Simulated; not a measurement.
Two structures of CH$_{4}$N$_{2}$O, closed shell, reached by relaxing down either side of one saddle point (PBE0-D4/def2-TZVP). Energies are electronic, without zero-point energy. Basis: def2-TZVPP and def2-QZVPP; cores frozen in the correlated methods. Extrapolation: Hartree–Fock as exp(−7.88 √X), correlation as X^−2.97. First:

H1  (-0.406, -1.867, 0.373)
N2  (-0.348, -1.173, -0.351)
C3  (-0.043, 0.083, 0.082)
O4  (0.287, 0.864, -0.980)
N5  (-0.111, 0.413, 1.305)
H6  (0.045, -1.461, -1.229)
H7  (0.502, 1.742, -0.656)
H8  (0.075, 1.399, 1.456)
(Å)

Second:

H1  (-0.133, -0.703, 1.669)
N2  (-0.233, -1.327, -0.685)
C3  (-0.013, -0.167, -0.242)
O4  (0.186, 0.919, -1.031)
N5  (0.081, 0.109, 1.109)
H6  (-0.137, -1.344, -1.696)
H7  (0.675, 1.585, -0.536)
H8  (-0.426, 0.928, 1.411)
(Å)

**Question.** Which bonds change from the first to the second?

**Answer.** CH₄N₂O ([NH][C]([NH2])[OH]) → CH₄N₂O ([NH][C]([NH2])[OH]); bonds formed: H1–N5; bonds broken: H1–N2.

**Question.** Give the saddle point's structure and its height above each. (To be estimated.)

**Answer.** By the calculation: 48.65 kcal/mol above the first and 47.43 kcal/mol above the second (CCSD(T) at an estimated basis limit (MP2 extrapolated from triple and quadruple zeta, plus CCSD(T) − MP2 in triple zeta)).
| atom | x (Å) | y (Å) | z (Å) |
| --- | --- | --- | --- |
| H1 | -0.2994 | -1.1228 | 0.8829 |
| N2 | -0.3183 | -1.1951 | -0.4461 |
| C3 | 0.0036 | 0.0454 | -0.1672 |
| O4 | 0.2493 | 0.9845 | -1.0780 |
| N5 | 0.0455 | 0.1507 | 1.1551 |
| H6 | -0.0309 | -1.6256 | -1.3145 |
| H7 | 0.6121 | 1.7606 | -0.6399 |
| H8 | -0.2619 | 1.0022 | 1.6078 |

No T1 diagnostic of these runs exceeds 0.016.

Labels in which every atom is bracketed show which atoms are joined, not bond orders.

For scale, one of the runs: CCSD(T)/def2-TZVPP, 180 basis functions, launched by `dft run in.yaml --threads 2 --pin off --events-out ev --progress --plain --max-ram 4352MiB`. The run took 61 s on 2 CPU threads of an Arm Neoverse V1 (shared host), with 1.9 GiB of host memory at its peak.
